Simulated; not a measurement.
A calculation on chalcopyrite AgAlS₂ returned lattice constant a 5.708 Å, lattice parameter c 10.293 Å, cohesive energy 4.16 eV/atom.

Which level of theory produced these numbers?
A. PBEsol
B. PBE
C. r²SCAN+rVV10
D. LDA

C, r²SCAN+rVV10

The others give: LDA 5.553 Å, 10.408 Å, 4.63 eV/atom; PBE 5.743 Å, 10.507 Å, 3.79 eV/atom; PBEsol 5.627 Å, 10.448 Å, 4.17 eV/atom.

Unless a cell is named, each level is at its own relaxed cell (LDA 20.06, PBE 21.66, PBEsol 20.68, r²SCAN+rVV10 20.96 Å³/atom).

The program's density-functional and Hartree–Fock values are scalar-relativistic unless marked +SOC, with PAW data made under PBE.
